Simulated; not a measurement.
# CHFO (formyl fluoride) at B3LYP/6-31G(d) (Cartesian functions)

What is the vertical singlet–triplet gap of CHFO (formyl fluoride) at B3LYP/6-31G* (Cartesian functions)? 

The results are computed with an electronic-structure code.

63 further runs of the same task are left out: 63 set aside as unsound or not needed.

### Step 1. Starting point

CHFO: 4 atoms, total charge 0, spin state singlet. SMILES: `O=CF`. The coordinates come from a PBE0-D4/def2-TZVP relaxation.

Bond lengths: O1–C2 1.174 Å, C2–F3 1.336 Å, C2–H4 1.097 Å. Angles: O1–C2–F3 122.9°, O1–C2–H4 127.8°, F3–C2–H4 109.3°.

### Step 2. The energy at B3LYP/6-31G(d) (Cartesian functions)

Input file job.yaml:

```yaml
basis:
  gaussian: {orbitals: "6-31G*"}
crystal:
  periodic: [false, false, false]
  atoms:
    - {symbol: O, position_ang: [-0.889340, 0.201180, 0.827740]}
    - {symbol: C, position_ang: [-0.046400, 0.067520, 0.021620]}
    - {symbol: F, position_ang: [0.585200, -1.091810, -0.181820]}
    - {symbol: H, position_ang: [0.350540, 0.823120, -0.667550]}
hamiltonian: {xc: {name: B3LYP}}
accuracy: high
output: {orbitals: {seedname: orbitals}}
```

The run is started by

```sh
$ dft run job.yaml --threads 1 --pin off --max-ram 3480MiB --events-out events.jsonl --progress --plain --runs-dir runs
```

Output:

```text
Warning: RAYON_NUM_THREADS=1 ignored (pool sized by the plan → 1); use --threads N
Functional definition: B3LYP
  name "B3LYP"
  parameter a0 = 0.2
  parameter ax = 0.72
  parameter ac = 0.81
  exchange = (1 - a0 - ax)*slater_x + ax*b88_x + a0*exact_x
  correlation = (1 - ac)*vwn_rpa_c + ac*lyp_c
933 factors; integrals over basis functions are off by at most 2.7e-9 eV
mean field evaluation 1: about -5813.4270 eV, gradient 4.5e1 eV
mean field evaluation 2: about -5802.4210 eV, gradient 9.0e1 eV
mean field evaluation 4: about -5816.7472 eV, gradient 4.3e0 eV
mean field evaluation 8: about -5816.7734 eV, gradient 3.5e-2 eV
mean field evaluation 16: about -5816.7734 eV, gradient 1.5e-7 eV
mean field -5816.77342818 eV, -213.7624807351 hartree, gradient 2.0e-8 eV, S^2 0.000000; 0 other end points of the search recorded, 0 dependent functions left out
reference -5816.77344804 eV, -213.7624814649 hartree; 12, 12 occupied and 35, 35 virtual orbitals, 933 factors
Total energy: -5816.77344804 eV, -213.7624814649 hartree
```

Run time: 1.2 s. Hardware: 1 thread of Arm Neoverse V2, shared host; peak memory 0.11 GiB.

### Step 3. The triplet

Changes to job.yaml since step 2:

```diff
@@ -1,3 +1 @@
-basis:
-  gaussian: {orbitals: "6-31G*"}
 crystal:
@@ -9,2 +7,5 @@
     - {symbol: H, position_ang: [0.350540, 0.823120, -0.667550]}
+basis:
+  gaussian: {orbitals: "6-31G*"}
+magnetization: {spin_polarized: true, initial_magnetization: 2}
 hamiltonian: {xc: {name: B3LYP}}
```

The run is started by

```sh
$ dft run job.yaml --threads 1 --pin off --max-ram 3480MiB --events-out events.jsonl --progress --plain --runs-dir runs
```

Output (excerpt; [...] marks lines left out):

```text
Warning: RAYON_NUM_THREADS=1 ignored (pool sized by the plan → 1); use --threads N
[... 7 set-up lines as earlier in the session ...]
933 factors; integrals over basis functions are off by at most 2.7e-9 eV
mean field evaluation 1: about -5809.5839 eV, gradient 2.0e1 eV
mean field evaluation 2: about -5809.0698 eV, gradient 2.4e1 eV
mean field evaluation 4: about -5811.1912 eV, gradient 2.0e0 eV
mean field evaluation 8: about -5811.2640 eV, gradient 2.2e-1 eV
mean field evaluation 16: about -5811.2647 eV, gradient 4.7e-4 eV
mean field evaluation 32: about -5811.2647 eV, gradient 6.4e-8 eV
mean field -5811.26473186 eV, -213.5600398793 hartree, gradient 6.4e-8 eV, S^2 2.004610; 1 other end points of the search recorded, 0 dependent functions left out
reference -5811.26475172 eV, -213.5600406092 hartree; 13, 11 occupied and 34, 36 virtual orbitals, 933 factors
Total energy: -5811.26475172 eV, -213.5600406092 hartree
```

Run time: 3.3 s. Hardware: 1 thread of Arm Neoverse V2, shared host; peak memory 0.15 GiB.

### Step 4. Outcome

At B3LYP/6-31G* (Cartesian functions):

| quantity | value |
| --- | --- |
| singlet: total energy | -213.76248 Eh |
| singlet: HOMO energy | -8.84 eV |
| singlet: LUMO energy | -0.65 eV |
| singlet: HOMO–LUMO gap | 8.19 eV |
| triplet: total energy | -213.56004 Eh |
| triplet: HOMO energy (highest over α and β) | -3.28 eV |
| triplet: ⟨S²⟩ | 2.005 |
| vertical energy of the triplet above the singlet | 5.509 eV |

At this shape the triplet lies 5.51 eV (532 kJ/mol) above the singlet.
